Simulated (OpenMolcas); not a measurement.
# quartet SiH3 at 6 levels

Wanted: a comparison of 6 runs (UHF/3-21G, UPBE/3-21G, UPBE0/3-21G, USVWN5/3-21G, ROMP2/3-21G, ROCCSD(T)/3-21G) of quartet SiH3. 

The calculation is run with OpenMolcas 26.06.

## Step 1: The structure to begin with

SiH3 has 4 atoms, charge 0, and is taken as a quartet. SMILES of the parent species: `[SiH3]`. The coordinates come from a GFN2-xTB relaxation. That shape belongs to the parent species and isn't relaxed for this state.

Bond lengths: Si1–H2 1.449 Å, Si1–H3 1.449 Å, Si1–H4 1.448 Å. Angles: H2–Si1–H3 115.4°, H2–Si1–H4 115.4°, H3–Si1–H4 115.3°.

## Step 2: The energy at UHF/3-21G (run 1)

calc.inp reads:

```
>>> EXPORT MOLCAS_PRINT=2

&GATEWAY
 BasLib=$CurrDir
 Coord
 4
 angstrom
 Si       0.206560      -0.018900      -0.115090
 H        0.587110       0.661780       1.105640
 H       -0.194960      -1.401590       0.043390
 H       -0.598710       0.758710      -1.033940
 Basis=3-21G
 Group=NoSym

&SEWARD

&SCF
 UHF
 Spin=4
 Thresholds=1e-10 1e-07 1e-07 1e-05
 PrOrbitals=1 1
```

The basis set 3-21G is read from a file made from the Basis Set Exchange's data (not shown).

On the command line:

```console
$ export MOLCAS_MEM=1860
$ pymolcas calc.inp > calc.log
```

The log of the run:

```text
--- Start Module: gateway ---
[...]
--- Stop Module: gateway /rc=_RC_ALL_IS_WELL_ ---
--- Start Module: seward ---
[...]
      Basis functions           19
--- Stop Module: seward /rc=_RC_ALL_IS_WELL_ ---
--- Start Module: scf ---
[...]
       Convergence after  31 Iterations
[...]
::    Total SCF energy                               -288.7401684442
[...]
      Total spin, S                                     1.5012857115
[...]
      Total electronic charge=   17.000000
      Total            charge=   -0.000000
[...]
      Dipole Moment (debye):
      Origin of the operator (angstrom)=    0.1797   -0.0164   -0.1001
                   X= -1.1640E-01               Y= -1.2714E+00               Z= -9.3055E-03           Total=  1.2767E+00
      Quadrupole Moment (debye*angstrom):
[...]
--- Stop Module: scf /rc=_RC_ALL_IS_WELL_ ---
[...]
```

It took 2.2 s on 1 thread of Arm Neoverse V1, shared host; peak memory 0.37 GiB.

## Step 3: The energy at UPBE/3-21G (run 2)

calc.input reads:

```
&GATEWAY
 BASLIB=$CurrDir
 COORD
 4
 angstrom
 Si       0.206560      -0.018900      -0.115090
 H        0.587110       0.661780       1.105640
 H       -0.194960      -1.401590       0.043390
 H       -0.598710       0.758710      -1.033940
 BASIS=3-21G
 GROUP=NoSym

&SEWARD
 GRIDINPUT
 Grid=UltraFine
 End of Grid

&SCF
 UHF
 SPIN=4
 KSDFT=PBE
 THRESHOLDS=1e-10 1e-07 1e-07 1e-05
 PRORBITALS=1 1
```

The basis set 3-21G is read from a file made from the Basis Set Exchange's data (not shown).

On the command line:

```console
$ export MOLCAS_MEM=1860
$ pymolcas calc.input > calc.log
```

The log of the run:

```text
--- Start Module: gateway ---
[...]
--- Stop Module: gateway /rc=_RC_ALL_IS_WELL_ ---
--- Start Module: seward ---
[...]
      Basis functions           19
--- Stop Module: seward /rc=_RC_ALL_IS_WELL_ ---
--- Start Module: scf ---
[...]
       Convergence after  27 Iterations
[...]
::    Total KS-DFT energy                            -289.1721636924
[...]
      Total spin, S                                     1.5003706506
[...]
      Total electronic charge=   17.000000
      Total            charge=   -0.000000
[...]
      Dipole Moment (debye):
      Origin of the operator (angstrom)=    0.1797   -0.0164   -0.1001
                   X= -4.3534E-02               Y=  2.6074E-01               Z=  5.1572E-01           Total=  5.7952E-01
      Quadrupole Moment (debye*angstrom):
[...]
--- Stop Module: scf /rc=_RC_ALL_IS_WELL_ ---
[...]
```

It took 9.6 s on 1 thread of Arm Neoverse V1, shared host; peak memory 0.37 GiB.

## Step 4: The energy at UPBE0/3-21G (run 3)

calc.input reads:

```
>>> EXPORT MOLCAS_PRINT=2
&gateway
baslib=$CurrDir
coord
4
angstrom
Si       0.206560      -0.018900      -0.115090
H        0.587110       0.661780       1.105640
H       -0.194960      -1.401590       0.043390
H       -0.598710       0.758710      -1.033940
basis=3-21G
group=NoSym
&seward
gridinput
Grid=UltraFine
End of Grid
&scf
uhf
spin=4
ksdft=PBE0
thresholds=1e-10 1e-07 1e-07 1e-05
prorbitals=1 1
```

The basis set 3-21G is read from a file made from the Basis Set Exchange's data (not shown).

On the command line:

```console
$ export MOLCAS_MEM=1860
$ pymolcas calc.input > calc.log
```

The log of the run:

```text
--- Start Module: gateway ---
[...]
--- Stop Module: gateway /rc=_RC_ALL_IS_WELL_ ---
--- Start Module: seward ---
[...]
      Basis functions           19
--- Stop Module: seward /rc=_RC_ALL_IS_WELL_ ---
--- Start Module: scf ---
[...]
       Convergence after  34 Iterations
[...]
::    Total KS-DFT energy                            -289.2029845729
[...]
      Total spin, S                                     1.5003815169
[...]
      Total electronic charge=   17.000000
      Total            charge=   -0.000000
[...]
      Dipole Moment (debye):
      Origin of the operator (angstrom)=    0.1797   -0.0164   -0.1001
                   X=  9.3535E-02               Y=  3.1719E-01               Z=  5.7996E-01           Total=  6.6762E-01
      Quadrupole Moment (debye*angstrom):
[...]
--- Stop Module: scf /rc=_RC_ALL_IS_WELL_ ---
[...]
```

Run time: 13 s. Hardware: 1 thread of Arm Neoverse V1, shared host; peak memory 0.37 GiB.

Runs 4 to 5 aren't shown in full; the table further down has their settings and results.

## Step 5: The energy at ROCCSD(T)/3-21G (run 6)

calc.inp reads:

```
* H3Si CCSD(T)
&GATEWAY
BASLIB=$CurrDir
COORD
4
angstrom
Si       0.206560      -0.018900      -0.115090
H        0.587110       0.661780       1.105640
H       -0.194960      -1.401590       0.043390
H       -0.598710       0.758710      -1.033940
BASIS=3-21G
GROUP=NoSym
&SEWARD
&SCF
UHF
SPIN=4
THRESHOLDS=1e-10 1e-07 1e-07 1e-05
PRORBITALS=1 1
&RASSCF
FILEORB=$Project.UnaOrb
SPIN=4
NACTEL=3 0 0
INACTIVE=7
RAS2=3
OUTORBITALS=Canonical
ORBLISTING=Nothing
&MOTRA
JOBIPH
FROZEN=5
&CCSDT
CCT
TRIPLES=3
ITERATIONS=80
ACCURACY=1e-08
EXTRAPOLATION=5 4
```

The basis set 3-21G is read from a file made from the Basis Set Exchange's data (not shown).

On the command line:

```console
$ export MOLCAS_MEM=1860
$ pymolcas calc.inp > calc.log
```

The log of the run:

```text
--- Start Module: gateway ---
[...]
--- Stop Module: gateway /rc=_RC_ALL_IS_WELL_ ---
[...]
      Basis functions           19
[...]
       Convergence after  31 Iterations
[...]
::    Total SCF energy                               -288.7401684442
[...]
      Total spin, S                                     1.5012857115
[...]
      Number of active orbitals                  3
[...]
      Spin quantum number                      1.5
[...]
      Active orbitals                            3
[...]
      Number of CSFs                             1
[...]
      Number of root(s) required                 1
[...]
      Convergence after 13 iterations
[...]
      printout of CI-coefficients larger than  0.05 for root  1
      energy=    -288.738734
      conf/sym  111     Coeff  Weight
             1  uuu   1.00000 1.00000
      Natural orbitals and occupation numbers for root  1
      sym 1:   1.000000   1.000000   1.000000
      ************************************************************************************************************************
      *                                                    Final results                                                     *
[...]
::    RASSCF root number  1 Total energy:   -288.73873398
[...]
      Total electronic charge=   17.000000
      Total            charge=   -0.000000
[...]
      Dipole Moment (debye):
      Origin of the operator (angstrom)=    0.1797   -0.0164   -0.1001
                   X= -8.7866E-02               Y= -1.2577E+00               Z= -2.5047E-02           Total=  1.2610E+00
      Quadrupole Moment (debye*angstrom):
[...]
--- Start Module: motra ---
[...]
      Convergence after                    32  Iterations
      Total energy (diff) :    -288.79887508       0.00000001
[...]
 METHOD                       : CCSD+T(CCSD)+<T3(1)WT1>+<T3(1)UT2> = CCSD(T)
[...]
       CCSD     =      -288.7988750799859
[...]
```

Run time: 3.3 s. Hardware: 1 thread of Arm Neoverse V1, shared host; peak memory 0.37 GiB.

## Step 6: The series

| run | level | integration grid | frozen core orbitals | cc max iter | energy (Eh) | dipole moment (D) | HOMO energy (eV) | ⟨S²⟩ | wall time |
| --- | --- | --- | --- | --- | --- | --- | --- | --- | --- |
| 1 | UHF/3-21G | – | – | – | -288.740168 | 1.28 | -3.69 | 3.755 | 2.2 s |
| 2 | UPBE/3-21G | UltraFine | – | – | -289.172164 | 0.58 | -0.28 | 3.751 | 9.6 s |
| 3 | UPBE0/3-21G | UltraFine | – | – | -289.202985 | 0.67 | -1.26 | 3.752 | 13 s |
| 4 | USVWN5/3-21G | UltraFine | – | – | -288.133603 | 0.56 | -0.17 | 3.751 | 7.2 s |
| 5 | ROMP2/3-21G | – | 5 | – | -288.783801 | – | – | – | 3 s |
| 6 | ROCCSD(T)/3-21G | – | 5 | 80 | -288.800052 | – | – | – | 3.3 s |

## Step 7: Summary of results

```
             quantity          value
  run 6: total energy  -288.80005 Eh
run 6: (T) correction      -1.18 mEh
```

What this shows: Among the runs that give it from their own density at one geometry, the dipole moment runs from 0.56 D (USVWN5/3-21G) to 1.28 D (UHF/3-21G). Totals of different functionals can't be ranked against each other. All runs together took 39 s, the longest 13 s.
